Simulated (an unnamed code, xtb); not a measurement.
Stretching the C1–H3 bond in C2H6 (SMILES CC) (multiplicity 1 held, fragments rigid). Energies count from the point at 1.092 Å.
Geometry at that point (charge 0, multiplicity 1):
| atom | x (Å) | y (Å) | z (Å) |
|---|---|---|---|
| C | -0.7587 | 0.0812 | -0.0131 |
| C | 0.7587 | -0.0812 | 0.0131 |
| H | -1.2187 | -0.6010 | -0.7308 |
| H | -1.0444 | 1.0969 | -0.2942 |
| H | -1.1970 | -0.1254 | 0.9654 |
| H | 1.0444 | -1.0969 | 0.2942 |
| H | 1.2187 | 0.6010 | 0.7308 |
| H | 1.1970 | 0.1254 | -0.9654 |

| level | energy at R = 3.494 Å (kcal/mol) | cost |
|---|---|---|
| GFN2-xTB | 130.72 | - |
| R-HF/cc-pVDZ | 185.41 | - |
| U-HF/cc-pVDZ | 88.26 | - |
| R-MP2/cc-pVDZ | 148.45 | - |
| U-MP2/cc-pVDZ | 109.62 | - |
| R-SCS-MP2/cc-pVDZ | 141.51 | - |
| U-SCS-MP2/cc-pVDZ | 110.81 | - |
| R-CCSD/cc-pVDZ | 121.96 | - |
| U-CCSD/cc-pVDZ | 109.86 | - |
| R-CCSD(T)/cc-pVDZ | 96.23 | - |
| U-CCSD(T)/cc-pVDZ | 110.41 | - |
| R-CCSDT/cc-pVDZ | 110.49 | - |
| R-CCSDT(Q)/cc-pVDZ | 109.25 | - |
| CASSCF(2,2)/cc-pVDZ | 99.37 | - |
| SC-NEVPT2 on CASSCF(2,2)/cc-pVDZ | 108.51 | ×1 |
| FIC-NEVPT4(SD) on CASSCF(2,2)/cc-pVDZ | 109.39 | ×1 |
| FIC-MRCISD on CASSCF(2,2)/cc-pVDZ | 108.44 | - |
| FIC-MRCISD+Q on CASSCF(2,2)/cc-pVDZ | 109.58 | ×2 |

The rows run from 88.26 (U-HF/cc-pVDZ) to 185.41 kcal/mol (R-HF/cc-pVDZ). In cc-pVDZ the value moves R-HF 185.41, R-MP2 148.45, R-CCSD 121.96, R-CCSD(T) 96.23, a shift of -89.18 from R-HF to R-CCSD(T). At this stretch R-CCSD ends too high and R-CCSD(T) too low, which is a failure of these methods on a closed-shell reference and not the bond's true energy: the NEVPT and MRCI rows lie between 108.44 and 109.58 kcal/mol.

R- and RO- levels are restricted; in cc, def2 and unpolarised 6-31G sets they are followed outwards from rest. U- levels take the lowest unrestricted solution at each point, which mixes spins at long bonds. Active spaces are followed from a long bond inwards. Curves can end on different states.

Frozen-core correlation.

Doubts at one or more of the structures used: a restricted determinant that unrestricted orbitals would lower (R-HF/cc-pVDZ, R-MP2/cc-pVDZ, R-SCS-MP2/cc-pVDZ, R-CCSD/cc-pVDZ, R-CCSD(T)/cc-pVDZ, R-CCSDT/cc-pVDZ, R-CCSDT(Q)/cc-pVDZ); a spin-contaminated determinant (U-HF/cc-pVDZ, U-MP2/cc-pVDZ, U-SCS-MP2/cc-pVDZ, U-CCSD/cc-pVDZ, U-CCSD(T)/cc-pVDZ); other coupled-cluster roots lie near (R-CCSD/cc-pVDZ, R-CCSD(T)/cc-pVDZ, R-CCSDT/cc-pVDZ, R-CCSDT(Q)/cc-pVDZ); T1 above 0.05 (R-CCSD/cc-pVDZ, R-CCSD(T)/cc-pVDZ, R-CCSDT/cc-pVDZ, R-CCSDT(Q)/cc-pVDZ).

Programs: the unnamed code with Gaussian orbitals; xtb for the GFN methods. Values without a source in brackets are computed. The GFN methods have no spin term and hold the electronic entropy of 300 K.

Costs are rough ratios of core time to SC-NEVPT2 on CASSCF(2,2)/cc-pVDZ (about 2.3 s over the structures, on one shared machine); a dash marks a level with no comparable run of its own.
